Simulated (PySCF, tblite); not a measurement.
# C2H6NO+, an ion with solvent molecules as drawn: NMR shifts, interaction energy, spin-spin couplings and electronic excitations, part 2 of 3

tblite 0.8.0 and PySCF 2.14.0. Atoms count from 0, parts from 1. The steps go on from the part before.

### Step 6. Counterpoise and decomposition: PBE0-D3(BJ)/def2-TZVPD

Job settings and geometry (Å):

```
{"job": {"kind": "inter", "xc": "PBE0", "basis": "def2-TZVPD", "disp": "d3bj"}, "charge": 1, "multiplicity": 1, "parts": [{"atoms": "0-3", "charge": 1, "multiplicity": 1}, {"atoms": "4-9", "charge": 0, "multiplicity": 1}]}
O     -0.023635     0.172604     0.097818
H      0.067269    -0.533417    -1.077497
H     -0.833848     0.548020     0.460047
H      0.717320     0.393075     0.673246
C      0.281383    -2.397451    -4.273108
C      0.198839    -1.679747    -3.031203
N      0.137175    -1.108651    -2.038761
H     -0.686892    -2.875920    -4.482677
H      0.529722    -1.695483    -5.083066
H      1.064455    -3.166511    -4.196927
```

Method: PBE0-D3(BJ)/def2-TZVPD interaction energy, counterpoise and uncorrected, gas phase.

Log:

```text
part 1, own basis, geometry of the cluster
coarse grid: 2952 points
cycle   1  E = -76.5554103749  dE =  2.750e-01  |g| = 4.018e-01  |ddm| = 1.002e+00
cycle   2  E = -76.5333327968  dE =  2.208e-02  |g| = 5.528e-01  |ddm| = 3.783e-01
cycle   3  E = -76.5857397958  dE = -5.241e-02  |g| = 3.598e-02  |ddm| = 2.132e-01
cycle   4  E = -76.5859744646  dE = -2.347e-04  |g| = 1.841e-03  |ddm| = 1.609e-02
cycle   5  E = -76.5859751925  dE = -7.279e-07  |g| = 6.642e-04  |ddm| = 1.163e-03
final grid: 27328 points
cycle   6  E = -76.5846627430  dE = -1.965e-05  |g| = 2.115e-03  |ddm| = 7.219e-03
cycle   7  E = -76.5846621016  dE =  6.414e-07  |g| = 2.887e-03  |ddm| = 1.825e-03
cycle   8  E = -76.5846634934  dE = -1.392e-06  |g| = 1.535e-04  |ddm| = 1.087e-03
cycle   9  E = -76.5846634970  dE = -3.607e-09  |g| = 1.427e-05  |ddm| = 5.731e-05
cycle  10  E = -76.5846634971  dE = -5.338e-11  |g| = 2.463e-06  |ddm| = 9.208e-06
converged SCF energy = -76.5846634971

part 2, own basis, geometry of the cluster
coarse grid: 5096 points
cycle   1  E = -132.6055262197  dE =  2.551e-01  |g| = 4.104e-01  |ddm| = 2.051e+00
cycle   2  E = -132.4725320464  dE =  1.330e-01  |g| = 8.861e-01  |ddm| = 1.250e+00
cycle   3  E = -132.6466503549  dE = -1.741e-01  |g| = 8.106e-02  |ddm| = 6.630e-01
cycle   4  E = -132.6481054191  dE = -1.455e-03  |g| = 2.663e-02  |ddm| = 9.265e-02
cycle   5  E = -132.6482704029  dE = -1.650e-04  |g| = 3.254e-03  |ddm| = 2.479e-02
cycle   6  E = -132.6482726564  dE = -2.254e-06  |g| = 1.076e-03  |ddm| = 3.718e-03
final grid: 49528 points
cycle   7  E = -132.6413865924  dE = -2.178e-05  |g| = 4.819e-03  |ddm| = 9.972e-02
cycle   8  E = -132.6413867175  dE = -1.251e-07  |g| = 4.739e-03  |ddm| = 7.885e-03
cycle   9  E = -132.6413919326  dE = -5.215e-06  |g| = 2.248e-04  |ddm| = 3.395e-03
cycle  10  E = -132.6413919382  dE = -5.589e-09  |g| = 1.680e-04  |ddm| = 3.385e-04
cycle  11  E = -132.6413919427  dE = -4.535e-09  |g| = 8.914e-05  |ddm| = 1.700e-04
cycle  12  E = -132.6413919444  dE = -1.688e-09  |g| = 7.811e-06  |ddm| = 5.185e-05
cycle  13  E = -132.6413919444  dE = -1.353e-11  |g| = 6.085e-07  |ddm| = 8.773e-06
converged SCF energy = -132.6413919444

part 1, own basis, relaxed alone
coarse grid: 2952 points
cycle   1  E = -76.6399977978  dE =  3.689e-01  |g| = 3.360e-01  |ddm| = 1.017e+00
cycle   2  E = -76.6419824683  dE = -1.985e-03  |g| = 3.294e-01  |ddm| = 2.490e-01
cycle   3  E = -76.6585659592  dE = -1.658e-02  |g| = 5.372e-02  |ddm| = 1.346e-01
cycle   4  E = -76.6590189366  dE = -4.530e-04  |g| = 5.067e-03  |ddm| = 2.174e-02
cycle   5  E = -76.6590226709  dE = -3.734e-06  |g| = 2.376e-04  |ddm| = 1.797e-03
final grid: 27328 points
cycle   6  E = -76.6553027664  dE = -2.407e-05  |g| = 9.973e-04  |ddm| = 9.022e-03
cycle   7  E = -76.6553028774  dE = -1.110e-07  |g| = 2.897e-04  |ddm| = 5.769e-04
cycle   8  E = -76.6553028845  dE = -7.068e-09  |g| = 1.894e-04  |ddm| = 1.597e-04
cycle   9  E = -76.6553028897  dE = -5.231e-09  |g| = 4.682e-05  |ddm| = 8.249e-05
cycle  10  E = -76.6553028900  dE = -3.461e-10  |g| = 2.678e-06  |ddm| = 1.763e-05
converged SCF energy = -76.6553028900

part 2, own basis, relaxed alone
coarse grid: 5096 points
cycle   1  E = -132.6062951341  dE =  2.215e-01  |g| = 4.080e-01  |ddm| = 2.043e+00
cycle   2  E = -132.4644755040  dE =  1.418e-01  |g| = 9.064e-01  |ddm| = 1.198e+00
cycle   3  E = -132.6471177417  dE = -1.826e-01  |g| = 7.693e-02  |ddm| = 6.438e-01
cycle   4  E = -132.6484119580  dE = -1.294e-03  |g| = 2.711e-02  |ddm| = 8.671e-02
cycle   5  E = -132.6485834562  dE = -1.715e-04  |g| = 3.396e-03  |ddm| = 2.446e-02
cycle   6  E = -132.6485859486  dE = -2.492e-06  |g| = 1.081e-03  |ddm| = 3.771e-03
final grid: 49528 points
cycle   7  E = -132.6415648280  dE = -2.234e-05  |g| = 4.792e-03  |ddm| = 9.451e-02
cycle   8  E = -132.6415649163  dE = -8.830e-08  |g| = 4.708e-03  |ddm| = 7.329e-03
cycle   9  E = -132.6415700857  dE = -5.169e-06  |g| = 3.664e-04  |ddm| = 3.245e-03
cycle  10  E = -132.6415700900  dE = -4.331e-09  |g| = 3.499e-04  |ddm| = 4.763e-04
cycle  11  E = -132.6415701147  dE = -2.467e-08  |g| = 7.051e-05  |ddm| = 2.237e-04
cycle  12  E = -132.6415701158  dE = -1.129e-09  |g| = 6.737e-06  |ddm| = 5.949e-05
cycle  13  E = -132.6415701158  dE = -1.117e-11  |g| = 7.298e-07  |ddm| = 1.136e-05
converged SCF energy = -132.6415701158

cluster
final grid: 76848 points
cycle   1  E = -209.3029526070  dE = -1.051e-01  |g| = 5.512e-01  |ddm| = 1.852e+00
cycle   2  E = -209.0152857013  dE =  2.877e-01  |g| = 1.280e+00  |ddm| = 1.079e+00
cycle   3  E = -209.3732197199  dE = -3.579e-01  |g| = 4.758e-02  |ddm| = 6.847e-01
cycle   4  E = -209.3736257164  dE = -4.060e-04  |g| = 1.276e-02  |ddm| = 8.434e-02
cycle   5  E = -209.3736517151  dE = -2.600e-05  |g| = 6.279e-03  |ddm| = 1.578e-02
cycle   6  E = -209.3736594515  dE = -7.736e-06  |g| = 1.550e-03  |ddm| = 5.751e-03
cycle   7  E = -209.3736598133  dE = -3.617e-07  |g| = 4.356e-04  |ddm| = 1.182e-03
cycle   8  E = -209.3736598525  dE = -3.925e-08  |g| = 7.991e-05  |ddm| = 5.476e-04
cycle   9  E = -209.3736598539  dE = -1.413e-09  |g| = 2.073e-05  |ddm| = 1.214e-04
cycle  10  E = -209.3736598540  dE = -9.976e-11  |g| = 2.846e-06  |ddm| = 3.216e-05
converged SCF energy = -209.3736598540

part 1 in the basis of the cluster
final grid: 76848 points
cycle   1  E = -76.5849970278  dE = -3.343e-04  |g| = 1.403e-03  |ddm| = 8.723e-01
cycle   2  E = -76.5849975086  dE = -4.807e-07  |g| = 2.912e-04  |ddm| = 3.562e-02
cycle   3  E = -76.5849975024  dE =  6.164e-09  |g| = 3.768e-04  |ddm| = 1.456e-03
cycle   4  E = -76.5849975266  dE = -2.415e-08  |g| = 3.250e-05  |ddm| = 1.668e-04
cycle   5  E = -76.5849975268  dE = -2.115e-10  |g| = 2.238e-06  |ddm| = 2.882e-05
converged SCF energy = -76.5849975268

part 2 in the basis of the cluster
final grid: 76848 points
cycle   1  E = -132.6415044582  dE = -1.122e-04  |g| = 6.014e-04  |ddm| = 1.025e+00
cycle   2  E = -132.6415046589  dE = -2.007e-07  |g| = 1.479e-04  |ddm| = 2.612e-02
cycle   3  E = -132.6415046593  dE = -3.581e-10  |g| = 1.588e-04  |ddm| = 9.128e-04
cycle   4  E = -132.6415046636  dE = -4.348e-09  |g| = 7.626e-05  |ddm| = 1.714e-04
cycle   5  E = -132.6415046649  dE = -1.248e-09  |g| = 2.989e-06  |ddm| = 5.518e-05
cycle   6  E = -132.6415046649  dE = -1.762e-12  |g| = 1.303e-06  |ddm| = 1.215e-05
converged SCF energy = -132.6415046649

Interaction energy (kcal/mol)
  counterpoise      -92.896
  uncorrected       -93.177
  dispersion part    -0.554
  deformation        44.371
  binding           -48.525

Decomposition of the uncorrected value (kcal/mol)
  electrostatic     -44.699
  Pauli              62.372
  orbital          -110.296
  dispersion         -0.554

Charge of each part in the cluster: 0.762 0.238
```

Run time: 25 s. Hardware: 1 thread of Arm Neoverse V1, shared host; peak memory 0.64 GiB.

In short: -92.90 kcal/mol with counterpoise, basis-set superposition error 0.28.

At this geometry H1 has moved to N6 of another part (1.12 Å), so this energy is mostly that of cutting a chemical bond between strained fragments, not an intermolecular interaction.

### Step 7. J couplings: B3LYP/pcJ-1

Settings changed since step 6:

```diff
@@ -1,2 +1,2 @@
-{"job": {"kind": "inter", "xc": "PBE0", "basis": "def2-TZVPD", "disp": "d3bj"}, "charge": 1, "multiplicity": 1, "parts": [{"atoms": "0-3", "charge": 1, "multiplicity": 1}, {"atoms": "4-9", "charge": 0, "multiplicity": 1}]}
+{"job": {"kind": "j", "xc": "B3LYP", "basis": "pcJ-1"}, "charge": 1, "multiplicity": 1, "parts": [{"atoms": "0-3", "charge": 1, "multiplicity": 1}, {"atoms": "4-9", "charge": 0, "multiplicity": 1}]}
 O     -0.023635     0.172604     0.097818
```

Method: B3LYP/pcJ-1 indirect spin-spin coupling, non-relativistic, gas phase.

Log:

```text
coarse grid: 8040 points
cycle   1  E = -209.4389248790  dE =  5.827e-01  |g| = 6.450e-01  |ddm| = 2.260e+00
cycle   2  E = -209.3399866126  dE =  9.894e-02  |g| = 9.819e-01  |ddm| = 8.320e-01
cycle   3  E = -209.5019272381  dE = -1.619e-01  |g| = 1.786e-01  |ddm| = 5.723e-01
cycle   4  E = -209.5075785089  dE = -5.651e-03  |g| = 7.761e-02  |ddm| = 1.181e-01
cycle   5  E = -209.5087207136  dE = -1.142e-03  |g| = 9.487e-03  |ddm| = 3.584e-02
cycle   6  E = -209.5087386761  dE = -1.796e-05  |g| = 2.885e-03  |ddm| = 6.962e-03
cycle   7  E = -209.5087404776  dE = -1.802e-06  |g| = 3.450e-04  |ddm| = 1.677e-03
final grid: 76848 points
cycle   8  E = -209.5479460367  dE = -8.972e-05  |g| = 4.296e-03  |ddm| = 1.530e-02
cycle   9  E = -209.5479451049  dE =  9.318e-07  |g| = 4.656e-03  |ddm| = 4.895e-03
cycle  10  E = -209.5479494573  dE = -4.352e-06  |g| = 9.377e-04  |ddm| = 2.732e-03
cycle  11  E = -209.5479494814  dE = -2.415e-08  |g| = 8.588e-04  |ddm| = 8.079e-04
cycle  12  E = -209.5479496232  dE = -1.417e-07  |g| = 1.548e-04  |ddm| = 4.218e-04
cycle  13  E = -209.5479496278  dE = -4.665e-09  |g| = 2.121e-05  |ddm| = 9.097e-05
cycle  14  E = -209.5479496279  dE = -8.038e-11  |g| = 7.539e-06  |ddm| = 1.625e-05
converged SCF energy = -209.5479496279

Indirect spin-spin couplings (Hz)
  i      j    bonds     total        FC       PSO       DSO        SD
  0 O    1 H   99    -13.911   -14.891     1.553    -0.588     0.014
  0 O    2 H    1   -108.400   -98.269    -9.913    -0.133    -0.084
  0 O    3 H    1   -108.383   -98.257    -9.909    -0.133    -0.083
  0 O    4 C   99     -0.621    -0.577    -0.047     0.022    -0.019
  0 O    5 C   99    -11.122   -10.446    -0.502     0.041    -0.215
  0 O    6 N   99     35.874    35.780    -0.020     0.013     0.102
  0 O    7 H   99      0.620     0.611    -0.057     0.072    -0.006
  0 O    8 H   99      0.593     0.580    -0.052     0.071    -0.006
  0 O    9 H   99      0.628     0.619    -0.057     0.072    -0.006
  1 H    2 H   99      2.201     2.531     3.282    -3.613         -
  1 H    3 H   99      2.178     2.508     3.282    -3.612         -
  1 H    4 C    3      1.996     1.614     0.760    -0.488     0.110
  1 H    5 C    2     40.867    34.969     6.456    -1.298     0.740
  1 H    6 N    1   -109.826  -109.624     0.932    -0.433    -0.701
  1 H    7 H    4     -2.429    -2.411     1.406    -1.424         -
  1 H    8 H    4     -2.416    -2.398     1.398    -1.416         -
  1 H    9 H    4     -2.475    -2.458     1.415    -1.432         -
  2 H    3 H    2     -5.017    -5.604     8.320    -7.733         -
  2 H    5 C   99      0.994     0.835     0.619    -0.409    -0.051
  2 H    6 N   99     -2.333    -2.299    -0.100     0.126    -0.059
  3 H    5 C   99      0.981     0.819     0.625    -0.413    -0.049
  3 H    6 N   99     -2.331    -2.296    -0.100     0.127    -0.061
  4 C    5 C    1     67.349    69.762    -2.667     0.183     0.070
  4 C    6 N    2     -0.386    -0.516     0.243     0.074    -0.187
  4 C    7 H    1    150.720   149.137     0.920     0.496     0.166
  4 C    8 H    1    150.769   149.187     0.920     0.496     0.166
  4 C    9 H    1    150.737   149.154     0.920     0.497     0.166
  5 C    6 N    1    -58.396   -48.515    -2.782    -0.019    -7.081
  5 C    7 H    2     -9.505    -9.488    -0.030    -0.161     0.174
  5 C    8 H    2     -9.471    -9.448    -0.036    -0.160     0.172
  5 C    9 H    2     -9.593    -9.576    -0.030    -0.160     0.172
  6 N    7 H    3     -2.667    -2.551    -0.350     0.209     0.025
  6 N    8 H    3     -2.715    -2.598    -0.349     0.208     0.024
  6 N    9 H    3     -2.619    -2.505    -0.346     0.208     0.025
  7 H    8 H    2    -20.197   -20.179     2.997    -3.016         -
  7 H    9 H    2    -20.267   -20.248     2.995    -3.014         -

== part 1 alone, relaxed ==
coarse grid: 2952 points
cycle   1  E = -76.6725905384  dE =  3.733e-01  |g| = 3.731e-01  |ddm| = 1.100e+00
cycle   2  E = -76.6663408136  dE =  6.250e-03  |g| = 4.290e-01  |ddm| = 2.988e-01
cycle   3  E = -76.6940701637  dE = -2.773e-02  |g| = 4.607e-02  |ddm| = 1.704e-01
cycle   4  E = -76.6944006570  dE = -3.305e-04  |g| = 4.203e-03  |ddm| = 1.896e-02
cycle   5  E = -76.6944028223  dE = -2.165e-06  |g| = 2.843e-04  |ddm| = 1.704e-03
final grid: 27328 points
cycle   6  E = -76.7078323783  dE = -4.709e-05  |g| = 2.925e-03  |ddm| = 5.978e-03
cycle   7  E = -76.7078314150  dE =  9.633e-07  |g| = 3.864e-03  |ddm| = 2.469e-03
cycle   8  E = -76.7078336750  dE = -2.260e-06  |g| = 8.657e-05  |ddm| = 1.389e-03
cycle   9  E = -76.7078336754  dE = -4.911e-10  |g| = 1.045e-05  |ddm| = 2.630e-05
converged SCF energy = -76.7078336754

Indirect spin-spin couplings (Hz)
  i      j    bonds     total        FC       PSO       DSO        SD
  0 O    1 H    1   -126.550  -120.496    -6.276    -0.042     0.265
  0 O    2 H    1   -126.541  -120.488    -6.277    -0.042     0.265
  0 O    3 H    1   -126.550  -120.496    -6.276    -0.042     0.265
  1 H    2 H    2     -3.088    -3.088     8.016    -8.276     0.260
  1 H    3 H    2     -3.083    -3.083     8.017    -8.276     0.260
  2 H    3 H    2     -3.088    -3.088     8.016    -8.276     0.260

== part 2 alone, relaxed ==
coarse grid: 5096 points
cycle   1  E = -132.6943739463  dE =  2.038e-01  |g| = 4.312e-01  |ddm| = 2.003e+00
cycle   2  E = -132.5181391559  dE =  1.762e-01  |g| = 9.957e-01  |ddm| = 1.105e+00
cycle   3  E = -132.7382070934  dE = -2.201e-01  |g| = 9.768e-02  |ddm| = 7.448e-01
cycle   4  E = -132.7403091069  dE = -2.102e-03  |g| = 3.190e-02  |ddm| = 8.203e-02
cycle   5  E = -132.7405413184  dE = -2.322e-04  |g| = 5.389e-03  |ddm| = 2.327e-02
cycle   6  E = -132.7405479664  dE = -6.648e-06  |g| = 9.850e-04  |ddm| = 4.623e-03
final grid: 49528 points
cycle   7  E = -132.7639441245  dE = -4.117e-05  |g| = 4.076e-03  |ddm| = 9.236e-03
cycle   8  E = -132.7639433589  dE =  7.656e-07  |g| = 4.363e-03  |ddm| = 5.081e-03
cycle   9  E = -132.7639478009  dE = -4.442e-06  |g| = 2.507e-04  |ddm| = 2.605e-03
cycle  10  E = -132.7639477852  dE =  1.576e-08  |g| = 3.793e-04  |ddm| = 4.239e-04
cycle  11  E = -132.7639478145  dE = -2.934e-08  |g| = 6.227e-05  |ddm| = 2.515e-04
cycle  12  E = -132.7639478154  dE = -8.796e-10  |g| = 8.693e-06  |ddm| = 4.412e-05
converged SCF energy = -132.7639478154

Indirect spin-spin couplings (Hz)
  i      j    bonds     total        FC       PSO       DSO        SD
  0 C    1 C    1     68.856    69.921    -1.654     0.177     0.412
  0 C    2 N    2      3.407     3.030     0.400     0.080    -0.103
  0 C    3 H    1    141.829   140.047     1.115     0.508     0.159
  0 C    4 H    1    141.826   140.043     1.115     0.508     0.159
  0 C    5 H    1    141.822   140.039     1.115     0.508     0.159
  1 C    2 N    1    -19.584   -12.505    -0.331     0.006    -6.754
  1 C    3 H    2     -9.753    -9.857     0.138    -0.182     0.148
  1 C    4 H    2     -9.759    -9.863     0.138    -0.182     0.148
  1 C    5 H    2     -9.759    -9.863     0.138    -0.182     0.148
  2 N    3 H    3     -1.675    -1.539    -0.402     0.229     0.036
  2 N    4 H    3     -1.678    -1.541    -0.402     0.229     0.036
  2 N    5 H    3     -1.678    -1.541    -0.402     0.229     0.036
  3 H    4 H    2    -17.604   -17.845     2.960    -2.947     0.228
  3 H    5 H    2    -17.605   -17.845     2.959    -2.947     0.228
```

Run time: 19 s. Hardware: 1 thread of Arm Neoverse V1, shared host; peak memory 0.74 GiB.

Beyond four bonds or across contacts, the largest of 1 Hz or more: O0–N6 35.9 Hz, O0–H1 -13.9 Hz, O0–C5 -11.1 Hz, H2–N6 -2.3 Hz.

Couplings of 1 Hz or more over one to four bonds, nine at most for each number (isotopes 13C, 1H, 15N, 17O):

```tsv
pair	bonds	J (Hz)	Fermi contact (Hz)
C4–H8	1	150.8	149.2
C4–H9	1	150.7	149.2
C4–H7	1	150.7	149.1
H1–N6	1	-109.8	-109.6
O0–H2	1	-108.4	-98.3
O0–H3	1	-108.4	-98.3
C4–C5	1	67.3	69.8
C5–N6	1	-58.4	-48.5
H1–C5	2	40.9	35.0
H7–H9	2	-20.3	-20.2
H7–H8	2	-20.2	-20.2
C5–H9	2	-9.6	-9.6
C5–H7	2	-9.5	-9.5
C5–H8	2	-9.5	-9.4
H2–H3	2	-5.0	-5.6
N6–H8	3	-2.7	-2.6
N6–H7	3	-2.7	-2.6
N6–H9	3	-2.6	-2.5
H1–C4	3	2.0	1.6
H1–H9	4	-2.5	-2.5
H1–H7	4	-2.4	-2.4
H1–H8	4	-2.4	-2.4
```

The spin-dipole term was solved for some atoms only; pairs without it lack that part.

Quadrupole couplings from the field gradients of the same density:

```tsv
atom	isotope	eQq/h (MHz)	η
O0	17O	11.9	0.56
N6	14N	-1.125	0.01
```

[end of part 2 of 3]
